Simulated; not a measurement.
Input file:

```yaml
crystal:
  periodic: [false, false, false]
  atoms:
    - {symbol: Si, position_ang: [0.000000, 0.000000, -2.802730]}
    - {symbol: Mg, position_ang: [0.000000, 0.000000, -0.192135]}
    - {symbol: H, position_ang: [0.000000, 0.000000, 2.994865]}
basis:
  gaussian: {orbitals: 6-31G}
magnetization: {spin_polarized: true, initial_magnetization: 1}
hamiltonian: {xc: {name: r2SCAN}}
output: {forces: true}
```

```sh
$ dft run in.yaml --threads 1 --pin off --events-out ev --progress --plain --max-ram 2393MiB
```

Log:

```
304 factors; integrals over basis functions are off by at most 2.3e-4 eV
mean field evaluation 1: about -13327.2694 eV, gradient 1.1e1 eV
mean field evaluation 2: about -13315.8036 eV, gradient 1.4e1 eV
mean field evaluation 4: about -13329.0481 eV, gradient 6.4e0 eV
mean field evaluation 8: about -13312.5740 eV, gradient 2.1e1 eV
mean field evaluation 16: about -13330.3967 eV, gradient 5.7e-1 eV
mean field evaluation 32: about -13330.3408 eV, gradient 9.1e-1 eV
mean field evaluation 64: about -13329.2870 eV, gradient 7.4e0 eV
mean field evaluation 96: about -13329.1280 eV, gradient 2.8e-5 eV
mean field evaluation 128: about -13330.4091 eV, gradient 4.0e-1 eV
mean field evaluation 160: about -13327.4700 eV, gradient 1.9e0 eV
mean field evaluation 192: about -13329.3114 eV, gradient 1.8e0 eV
mean field -13330.42310317 eV, -489.8840133564 hartree, gradient 8.4e-6 eV, S^2 1.764675; 20 other end points of the search recorded, 0 dependent functions left out
the calculation of the forces begins
reference -13330.42312192 eV, -489.8840140454 hartree; 14, 13 occupied and 14, 15 virtual orbitals, 304 factors
WARN: the results are in doubt because the forces break the atoms' symmetry
Total energy: -13330.42312192 eV, -489.8840140454 hartree
Atom 0 at     0.000000     0.000000    -2.802730 Å, force    -0.033004    -0.000000    -0.109254 eV/Å
Atom 1 at     0.000000     0.000000    -0.192135 Å, force     0.060040     0.000000     0.676154 eV/Å
Atom 2 at     0.000000     0.000000     2.994865 Å, force    -0.027035    -0.000000    -0.566900 eV/Å
Dipole moment:     0.099122     0.000000     0.316789 e Å
In doubt: the forces break the atoms' symmetry
```

Ran on 1 thread of Arm Neoverse V1, shared host: 22 s wall, 0.15 GiB peak host memory.
